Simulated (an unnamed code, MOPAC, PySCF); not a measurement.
Complex: NH3 (SMILES N) (first 4 atoms) with NH3 (SMILES N); geometry from B3LYP-D3(BJ)/def2-TZVP, rigid monomers moved along the line of their centres of mass till H2···N5 is 2.57 Å.
(charge 0, multiplicity 1):
```xyz
8

N     -0.203    -0.036     0.251
H      0.020     0.132     1.231
H      0.613    -0.455    -0.181
H     -0.340     0.866    -0.191
N     -0.076     0.081     3.802
H     -0.898    -0.510     3.745
H      0.624    -0.421     4.336
H     -0.329     0.908     4.330
```

Counterpoise-corrected where a basis set is named; no monomer relaxation. Rows marked so take none.

Cores are frozen in the correlated methods. CBS: X⁻³ extrapolation of the correlation energy, Hartree–Fock from the larger set. Rows in 6-31G* carry no dispersion term and start afresh at each structure (6-31G* with six Cartesian d functions). The state reached by AM1 isn't checked.

Programs: unnamed code (Gaussian orbitals); MOPAC for AM1 (differences of heats of formation); PySCF for 6-31G* rows, the dispersion terms. Each number belongs to the level named beside it.

```
level                                  interaction energy (kcal/mol)
-------------------------------------  -----------------------------
AM1                                                            -1.07
r2SCAN/def2-TZVPPD                                             -2.59
r2SCAN-D3(BJ)/def2-TZVPPD                                      -2.77
B3LYP/6-31G* (no counterpoise)                                   [?]
B3LYP-D3(BJ)/def2-TZVPPD                                       -2.82
B3LYP-D4/def2-TZVPPD                                           -2.82
MP2/aug-cc-pVDZ                                                -2.59
SCS-MP2/aug-cc-pVDZ                                              [?]
CCSD(T)/CBS(aug-cc-pVDZ, aug-cc-pVTZ)                          -2.81
```

### Question
What belongs in the gaps?

### Answer

- B3LYP/6-31G* (no counterpoise), interaction energy (kcal/mol): -3.79
- SCS-MP2/aug-cc-pVDZ, interaction energy (kcal/mol): -2.35

The unnamed code is a quantum-chemistry and plane-wave program.
